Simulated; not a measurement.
Input:

Input:
```yaml
crystal:
  periodic: [false, false, false]
  atoms:
    - {symbol: O, position_ang: [0.01896663, -0.71043085, 0.00501195]}
    - {symbol: C, position_ang: [-0.00767407, 0.70487061, -0.00510197]}
    - {symbol: C, position_ang: [1.32701526, -1.23358840, -0.00630597]}
    - {symbol: C, position_ang: [-1.44885685, 1.16522519, 0.00822254]}
    - {symbol: H, position_ang: [0.53191605, 1.09348631, 0.87107085]}
    - {symbol: H, position_ang: [0.51138476, 1.08044940, -0.89918082]}
    - {symbol: H, position_ang: [1.24509694, -2.31950930, 0.00264131]}
    - {symbol: H, position_ang: [1.87638747, -0.92393236, -0.90539463]}
    - {symbol: H, position_ang: [1.89703806, -0.91081970, 0.87514254]}
    - {symbol: H, position_ang: [-1.97905540, 0.78806055, -0.86721785]}
    - {symbol: H, position_ang: [-1.95854557, 0.80108383, 0.90118280]}
    - {symbol: H, position_ang: [-1.49886130, 2.25558362, 0.00077261]}
basis:
  gaussian:
    orbitals: def2-TZVPD
hamiltonian:
  xc: {name: PBE0}
magnetization: {spin_polarized: true, initial_magnetization: 2}
```

Which total energy does the run end on?

-193.94607 Eh (PBE0/def2-TZVPD). The basis has 223 functions.

This state (charge 0, triplet) is run at the relaxed geometry of the species with charge 0 and multiplicity 1, and is a spin state other than that species' own.
